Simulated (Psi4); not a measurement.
# BCl (SMILES [B]Cl) at 6 levels

Aim: a comparison of 6 runs (HF/STO-3G, HF/def2-SVP, B3LYP/6-31G*, QCISD(T)/6-311+G**, MP4/cc-pVTZ, CCSD(T)/6-311G**) of BCl. 

The results are computed with Psi4 1.11.

## (1) The molecule

BCl has 2 atoms, charge 0, and is taken as a singlet. As SMILES, `[B]Cl`. The coordinates come from a GFN2-xTB relaxation.

Bond lengths: B1–Cl2 1.579 Å.

## (2) The energy at HF/STO-3G (run 1)

bcl.xyz reads:

```xyz
2
BCl
B      0.000000     0.000000     0.000000
Cl     0.000000     0.000000     1.578530
```

job.py reads:

```python
import psi4

psi4.set_memory('1600 MB')
psi4.set_num_threads(1)
psi4.set_output_file('bcl.out', False)

with open('bcl.xyz') as f:
    atoms = ''.join(f.readlines()[2:])
molecule = psi4.geometry('0 1\n' + atoms + 'symmetry c1')

psi4.set_options({
    'basis': 'STO-3G',
    'puream': True,
    'e_convergence': 1e-09,
    'd_convergence': 1e-08,
    'scf_type': 'pk',
})

result, w = psi4.energy('scf', return_wfn=True)
psi4.oeprop(w, 'QUADRUPOLE', 'MULLIKEN_CHARGES', 'DIPOLE')
print('E =', round(result, 9))
```

Run with:

```bash
$ python job.py
```

bcl.out:

```text
[...]
  Running in c1 symmetry.
[...]
  Nuclear repulsion =   28.494905327709958
[...]
  Multiplicity = 1
[...]
  Nalpha       = 11
  Nbeta        = 11
[...]
    Number of basis functions: 14
[...]
   @RHF iter   1:  -478.81649252840879   -6.35919e-01   7.29261e-03 DIIS/ADIIS
[...]
   @RHF iter   8:  -478.82550056557670   -2.38742e-12   1.18551e-09 DIIS
[...]
    Orbital Energies [Eh]
    ---------------------
    Doubly Occupied:
       1A   -103.781660     2A    -10.463099     3A     -7.907143
       4A     -7.901265     5A     -7.901265     6A     -7.407649
       7A     -1.120245     8A     -0.611274     9A     -0.491396
      10A     -0.491396    11A     -0.284501
[...]
  @RHF Final Energy:  -478.82550056557670
   => Energetics <=
    Nuclear Repulsion Energy =             28.4949053277099580
    One-Electron Energy =                -717.9190239433277156
    Two-Electron Energy =                 210.5986180500410683
    Total Energy =                       -478.8255005655767036
[...]
 Multipole Moments:
 ------------------------------------------------------------------------------------
     Multipole            Electronic (a.u.)      Nuclear  (a.u.)        Total (a.u.)
 ------------------------------------------------------------------------------------
 L = 1.  Multiply by 2.5417464519 to convert [e a0] to [Debye]
 Dipole X            :          0.0000000            0.0000000            0.0000000
 Dipole Y            :          0.0000000            0.0000000            0.0000000
 Dipole Z            :         -0.5870100            0.7989079            0.2118980
 Magnitude           :                                                    0.2118980
 L = 2.  Multiply by 1.3450342976 to convert [e a0^2] to [Debye ang]
 Quadrupole XX       :        -11.7464918            0.0000000          -11.7464918
 Quadrupole XY       :          0.0000000            0.0000000            0.0000000
[...]
  Mulliken Charges: (a.u.)
   Center  Symbol    Alpha    Beta     Spin     Total
       1     B     2.41483  2.41483  0.00000  0.17034
       2    CL     8.58517  8.58517  0.00000 -0.17034
   Total alpha = 11.00000, Total beta = 11.00000, Total charge = -0.00000
```

The script printed:

```text
E = -478.825500566
```

Wall time 1.9 s (1 thread of Intel Xeon Platinum 8275CL at 3.00GHz (Skylake/Cascade Lake), shared host); peak memory 0.18 GiB.

## (3) Energy and gradient at HF/def2-SVP (run 2)

calc.py reads:

```python
import psi4

psi4.set_memory('1600 MB')
psi4.set_num_threads(1)
psi4.set_output_file('output.dat', False)

mol = psi4.geometry("""
0 1
B      0.00000000     0.00000000     0.00000000
Cl     0.00000000     0.00000000     2.98298938
units au
symmetry c1
no_reorient
no_com
""")

psi4.set_options({
    'basis': 'def2-SVP',
    'puream': True,
    'e_convergence': 1e-09,
    'd_convergence': 1e-08,
    'scf_type': 'pk',
})

energy_value, wavefunction = psi4.gradient('scf', molecule=mol, return_wfn=True)
psi4.oeprop(wavefunction, 'MULLIKEN_CHARGES', 'DIPOLE', 'QUADRUPOLE', title='SCF')
print('gradient / Eh bohr^-1')
print(energy_value.np.round(6))
print(f'energy = {wavefunction.energy():.10f} Eh')
for k, v in sorted(psi4.core.scalar_variables().items()):
    print(f'{k:45s} {v:18.10f}')
```

Run with:

```bash
$ python calc.py
```

output.dat:

```text
[...]
  Running in c1 symmetry.
[...]
  Nuclear repulsion =   28.494905335532909
[...]
  Multiplicity = 1
[...]
  Nalpha       = 11
  Nbeta        = 11
[...]
    Number of basis functions: 32
[...]
   @RHF iter   1:  -483.94258633403666   -2.73676e-01   2.71411e-03 DIIS/ADIIS
[...]
   @RHF iter  10:  -483.95086731464426    0.00000e+00   1.56258e-09 DIIS
[...]
    Orbital Energies [Eh]
    ---------------------
    Doubly Occupied:
       1A   -104.854998     2A    -10.625518     3A     -8.099581
       4A     -8.096796     5A     -8.096796     6A     -7.695296
       7A     -1.202243     8A     -0.694461     9A     -0.551637
      10A     -0.551637    11A     -0.358778
[...]
  @RHF Final Energy:  -483.95086731464426
   => Energetics <=
    Nuclear Repulsion Energy =             28.4949053355329092
    One-Electron Energy =                -723.2360658255104227
    Two-Electron Energy =                 210.7902931753331757
    Total Energy =                       -483.9508673146442561
[...]
  -Total Gradient:
     Atom            X                  Y                   Z
    ------   -----------------  -----------------  -----------------
       1        0.000000000000     0.000000000000     0.094361809603
       2       -0.000000000000    -0.000000000000    -0.094361809580
[...]
 Multipole Moments:
 ------------------------------------------------------------------------------------
     Multipole            Electronic (a.u.)      Nuclear  (a.u.)        Total (a.u.)
 ------------------------------------------------------------------------------------
 L = 1.  Multiply by 2.5417464519 to convert [e a0] to [Debye]
 Dipole X            :          0.0000000            0.0000000            0.0000000
 Dipole Y            :         -0.0000000            0.0000000           -0.0000000
 Dipole Z            :        -49.7281117           50.7108195            0.9827078
 Magnitude           :                                                    0.9827078
 L = 2.  Multiply by 1.3450342976 to convert [e a0^2] to [Debye ang]
 Quadrupole XX       :        -13.5810241            0.0000000          -13.5810241
 Quadrupole XY       :         -0.0000000            0.0000000           -0.0000000
[...]
  Mulliken Charges: (a.u.)
   Center  Symbol    Alpha    Beta     Spin     Total
       1     B     2.54407  2.54407  0.00000 -0.08813
       2    CL     8.45593  8.45593  0.00000  0.08813
   Total alpha = 11.00000, Total beta = 11.00000, Total charge =  0.00000
```

The script printed:

```text
gradient / Eh bohr^-1
[[ 0.        0.        0.094362]
 [-0.       -0.       -0.094362]]
energy = -483.9508673146 Eh
CURRENT ENERGY                                   -483.9508673146
CURRENT REFERENCE ENERGY                         -483.9508673146
DD SOLVATION ENERGY                                 0.0000000000
HF KINETIC ENERGY                                 484.1512349275
HF POTENTIAL ENERGY                              -968.1021022421
HF TOTAL ENERGY                                  -483.9508673146
HF VIRIAL RATIO                                     1.9995861466
NUCLEAR REPULSION ENERGY                           28.4949053355
ONE-ELECTRON ENERGY                              -723.2360658255
PCM POLARIZATION ENERGY                             0.0000000000
PE ENERGY                                           0.0000000000
SCF ITERATION ENERGY                             -483.9508673146
SCF ITERATIONS                                     10.0000000000
SCF TOTAL ENERGY                                 -483.9508673146
TWO-ELECTRON ENERGY                               210.7902931753
```

Wall time 2 s (1 thread of Intel Xeon Platinum 8275CL at 3.00GHz (Skylake/Cascade Lake), shared host); peak memory 0.19 GiB.

Runs 3 to 5 aren't shown in full; the table further down has their settings and results.

## (4) The energy at CCSD(T)/6-311G(d,p) (run 6)

job.inp reads:

```
memory 1.6 GB

molecule {
  0 1
  B
  Cl 1 R2

  R2 = 1.57853
  units angstrom
  symmetry c1
}

set basis 6-311G**
set reference rhf
set puream true
set e_convergence 1e-09
set d_convergence 1e-08
set scf_type pk
set num_frozen_docc 6

e_tot, wfn = energy("ccsd(t)", return_wfn=True)
print_variables()
```

Run with:

```bash
$ psi4 -n 1 job.inp job.out
```

job.out:

```text
[...]
  Running in c1 symmetry.
[...]
  Nuclear repulsion =   28.494905327709954
[...]
  Multiplicity = 1
[...]
  Nalpha       = 11
  Nbeta        = 11
[...]
    Number of basis functions: 44
[...]
   @RHF iter   1:  -484.12009857117897   -3.01854e-01   2.56664e-03 DIIS/ADIIS
[...]
   @RHF iter  10:  -484.12868597576204   -1.02318e-12   1.67754e-09 DIIS
[...]
    Orbital Energies [Eh]
    ---------------------
    Doubly Occupied:
       1A   -104.891167     2A    -10.625008     3A     -8.092765
       4A     -8.089907     5A     -8.089907     6A     -7.690834
       7A     -1.204086     8A     -0.697028     9A     -0.551121
      10A     -0.551121    11A     -0.363709
[...]
  @RHF Final Energy:  -484.12868597576204
   => Energetics <=
    Nuclear Repulsion Energy =             28.4949053277099544
    One-Electron Energy =                -723.5538754032165798
    Two-Electron Energy =                 210.9302840997445401
    Total Energy =                       -484.1286859757620959
[...]
 Multipole Moments:
 ------------------------------------------------------------------------------------
     Multipole            Electronic (a.u.)      Nuclear  (a.u.)        Total (a.u.)
 ------------------------------------------------------------------------------------
 L = 1.  Multiply by 2.5417464519 to convert [e a0] to [Debye]
 Dipole X            :         -0.0000000            0.0000000           -0.0000000
 Dipole Y            :          0.0000000            0.0000000            0.0000000
 Dipole Z            :          0.0566307            0.7989079            0.8555386
 Magnitude           :                                                    0.8555386
[...]
      * MP2 total energy                      = -484.333251295668333
[...]
      * CCSD total energy                     = -484.359793712294049
[...]
      * CCSD(T) total energy                  = -484.367649636852377
[...]
```

Wall time 3.3 s (1 thread of Intel Xeon Platinum 8275CL at 3.00GHz (Skylake/Cascade Lake), shared host); peak memory 0.21 GiB.

## (5) All runs side by side

| run | level | task | frozen core orbitals | symmetry | energy (Eh) | HOMO energy (eV) | LUMO energy (eV) | HOMO–LUMO gap (eV) | wall time |
| --- | --- | --- | --- | --- | --- | --- | --- | --- | --- |
| 1 | HF/STO-3G | energy | 0 | c1 | -478.825501 | -7.74 | 7.08 | 14.82 | 1.9 s |
| 2 | HF/def2-SVP | gradient | 0 | c1 | -483.950867 | -9.76 | 2.44 | 12.21 | 2 s |
| 3 | B3LYP/6-31G* (spherical functions) | gradient | 0 | c1 | -484.960791 | -6.35 | -1.21 | 5.13 | 3.9 s |
| 4 | QCISD(T)/6-311+G** | energy | 6 | auto | -484.370921 | -9.92 | 1.43 | 11.35 | 3.3 s |
| 5 | MP4/cc-pVTZ | energy | 6 | c1 | -484.444197 | -9.86 | 2.17 | 12.02 | 6.6 s |
| 6 | CCSD(T)/6-311G** | energy | 6 | c1 | -484.367650 | -9.90 | 2.34 | 12.23 | 3.3 s |

## (6) What came out

| quantity | value |
| --- | --- |
| run 6: total energy | -484.36765 Eh |
| run 6: HOMO energy (Hartree–Fock orbitals) | -9.90 eV |
| run 6: LUMO energy (Hartree–Fock orbitals) | 2.34 eV |
| run 6: HOMO–LUMO gap (Hartree–Fock orbitals) | 12.23 eV |
| run 6: correlation energy (6 core orbitals frozen) | -239.0 mEh |
| run 6: (T) correction | -7.86 mEh |
| run 6: T1 diagnostic | 0.016 |

**Reading.** Among the runs that give it from their own density at one geometry, the dipole moment runs from 0.54 D (HF/STO-3G) to 2.50 D (HF/def2-SVP). Among the like runs compared (one geometry, species and surroundings), the HOMO–LUMO gap runs from 5.13 eV (B3LYP/6-31G*) to 14.82 eV (HF/STO-3G). The two ends differ in method and basis. In run 1 the basis is minimal, so dipoles, gaps and forces are rough. All runs together took 21 s, the longest 6.6 s.
